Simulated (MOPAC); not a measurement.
# AM1 run of C2F4 (tetrafluoroethylene)

What is the vertical ionisation energy of C2F4 (tetrafluoroethylene) at AM1? 

The results are computed with MOPAC 23.2.5.

3 further runs of the same task are left out: 3 set aside as unsound or not needed.

**1. The molecule**

C2F4: 6 atoms, total charge 0, spin state singlet. SMILES: `FC(F)=C(F)F`. The shape was relaxed beforehand at AM1.

Bond lengths: F1–C2 1.340 Å, C2–F3 1.340 Å, C2–C4 1.368 Å, C4–F5 1.340 Å, C4–F6 1.340 Å. Angles: F1–C2–F3 109.3°, F1–C2–C4 125.3°, F3–C2–C4 125.4°, C2–C4–F5 125.3°, C2–C4–F6 125.4°, F5–C4–F6 109.3°.

**2. Vibrational wavenumbers at AM1**

Input file c2f4.mop:

```
AM1 FORCE THERMO THREADS=1 AUX(PRECISION=6)
C2F4

F 1.198748 1 -1.210480 1 -0.701759 1
C 0.213184 1 -0.667927 1 0.025874 1
F -0.306373 1 -1.602110 1 0.833546 1
C -0.197298 1 0.634845 1 -0.044547 1
F 0.321799 1 1.568305 1 -0.853444 1
F -1.182542 1 1.177818 1 0.683142 1
```

Command:

```bash
$ mopac c2f4.mop
```

c2f4.out, cut to the lines that bear on the results:

```text
MOPAC v23.2.5
AM1 CALCULATION RESULTS
[...]
           Empirical Formula: C2 F4  =     6 atoms
      MOLECULAR POINT GROUP   :   D2h
[...]
 DIPOLE           X         Y         Z       TOTAL
 POINT-CHG.     0.001     0.000     0.000     0.001
 HYBRID         0.000     0.000     0.000     0.000
 SUM            0.001     0.000     0.000     0.001
          GRADIENT NORM =   0.13355
[...]
          ZERO POINT ENERGY      14.604 KCAL/MOL
[...]
 FREQUENCY           163.58         F 1 -- C 2         +25.0% ( 44.0%)      0.0%
[...]
 FREQUENCY           220.37         C 2 -- C 4         +31.7% (179.7%)      0.0%
[...]
 FREQUENCY          1461.14         C 4 -- F 5         +21.2% ( 68.2%)     65.3%
[...]
 FREQUENCY          1584.78         C 2 -- C 4         +22.9% ( 66.7%)      0.0%
[...]
 FREQUENCY          1597.76         C 2 -- C 4         +27.9% ( 77.3%)      0.0%
[...]
 FREQUENCY          1929.67         C 2 -- C 4         +40.2% ( 94.9%)    100.0%
[...]
   TEMP. (K)   PARTITION FUNCTION   H.O.F.    ENTHALPY  HEAT CAPACITY ENTROPY
                                   KCAL/MOL   CAL/MOLE    CAL/K/MOL  CAL/K/MOL
 298.00  VIB.     0.5168D+01                  1565.1273    10.9902     8.5160
         ROT.     0.3883D+05                   888.2803     2.9808    23.9797
         INT.     0.2007D+06                  2453.4076    13.9710    32.4958
         TRA.     0.9670D+27                  1480.4672     4.9680    39.7162
         TOT.                     -175.178    3933.8748    18.9390    72.2120
 200.00  VIB.     0.2237D+01                   633.6816     7.7935     4.7681
         ROT.     0.2135D+05                   596.1613     2.9808    22.7911
[...]
           FORCE CONSTANT IN CARTESIAN COORDINATES (Millidynes/A)
    ATOM   CHEMICAL       X               Y               Z
   NUMBER   SYMBOL  FORCE CONSTANT  FORCE CONSTANT  FORCE CONSTANT
      1       F       10.383592        1.047023        0.232189
      2       C       14.393785       15.727147        1.044826
      3       F        1.980683        9.449932        0.232188
      4       C       14.393785       15.727147        1.044826
      5       F        1.980683        9.449932        0.232188
      6       F       10.383592        1.047023        0.232189
[...]
 * JOB ENDED NORMALLY *
[...]
```

It took 0.04 s on 1 thread of Intel Xeon 6975P-C (Granite Rapids), shared host.

**3. The doublet cation: a single-point energy at AM1**

Input file job.mop:

```
AM1 DISP UHF CHARGE=1 1SCF THREADS=1 AUX(PRECISION=6)
C2F4, AM1

F      1.198748 1    -1.210480 1    -0.701759 1
C      0.213184 1    -0.667927 1     0.025874 1
F     -0.306373 1    -1.602110 1     0.833546 1
C     -0.197298 1     0.634845 1    -0.044547 1
F      0.321799 1     1.568305 1    -0.853444 1
F     -1.182542 1     1.177818 1     0.683142 1
```

Command:

```bash
$ mopac job.mop
```

job.out, cut to the lines that bear on the results:

```text
MOPAC v23.2.5
AM1 CALCULATION RESULTS
[...]
           Empirical Formula: C2 F4  =     6 atoms
      MOLECULAR POINT GROUP   :   D2h
[...]
     SCF FIELD WAS ACHIEVED
[...]
                              SUM =         56.21417 KCAL/MOL = FINAL HEAT OF FORMATION
          TOTAL ENERGY            =      -2186.45382 EV
          ELECTRONIC ENERGY       =      -5381.96149 EV
          CORE-CORE REPULSION     =       3195.50767 EV
          COSMO AREA              =        103.73 SQUARE ANGSTROMS
          COSMO VOLUME            =         86.58 CUBIC ANGSTROMS
          IONIZATION POTENTIAL    =         17.782993 EV
          ALPHA SOMO LUMO (EV)    =        -17.783 -8.517
          BETA  SOMO LUMO (EV)    =        -21.509 -9.880
          NO. OF ALPHA ELECTRONS  =         18
          NO. OF BETA  ELECTRONS  =         17
          MOLECULAR WEIGHT        =        100.0156         POINT GROUP:  D2h
[...]
                             CARTESIAN COORDINATES
   1    F        1.198748000    -1.210480000    -0.701759000
   2    C        0.213184000    -0.667927000     0.025874000
   3    F       -0.306373000    -1.602110000     0.833546000
   4    C       -0.197298000     0.634845000    -0.044547000
   5    F        0.321799000     1.568305000    -0.853444000
   6    F       -1.182542000     1.177818000     0.683142000
           Empirical Formula: C2 F4  =     6 atoms
      MOLECULAR POINT GROUP   :   D2h
[...]
              NET ATOMIC CHARGES AND DIPOLE CONTRIBUTIONS
  ATOM NO.   TYPE          CHARGE      No. of ELECS.   s-Pop       p-Pop
    1          F           0.066194        6.9338     1.91982     5.01398
    2          C           0.367549        3.6325     1.18049     2.45196
    3          F           0.066254        6.9337     1.91980     5.01394
    4          C           0.367539        3.6325     1.18048     2.45198
    5          F           0.066210        6.9338     1.91982     5.01397
    6          F           0.066255        6.9337     1.91981     5.01393
 DIPOLE           X         Y         Z       TOTAL
 POINT-CHG.    -0.000     0.000     0.001     0.001
 HYBRID         0.000     0.000     0.000     0.000
 SUM           -0.000     0.000     0.001     0.001
[...]
                    (S**2)  =    0.753172
[...]
 * JOB ENDED NORMALLY *
[...]
```

Wall time 0.02 s (1 thread of Intel Xeon 6975P-C (Granite Rapids), shared host).

**4. Summary of results**

Level: AM1.

| quantity | value |
| --- | --- |
| run 2, AM1: heat of formation | -175.2 kcal/mol |
| run 2, AM1: lowest harmonic wavenumber | 164 cm⁻¹ |
| run 2, AM1: highest harmonic wavenumber | 1930 cm⁻¹ |
| run 2, AM1: zero-point energy | 61.1 kJ/mol |
| doublet cation: total energy | -80.35070 Eh |
| doublet cation: HOMO energy (over α and β) | -17.78 eV |
| doublet cation: LUMO energy (over α and β) | -9.88 eV |
| doublet cation: heat of formation | 56.2 kcal/mol |
| doublet cation: ⟨S²⟩ | 0.753 |
| vertical ionisation energy (to the doublet cation) | 10.034 eV |

Removing an electron at fixed nuclei costs 10.03 eV (968 kJ/mol). All 12 modes (run 2, AM1) are real, so the shape is a minimum at this level.
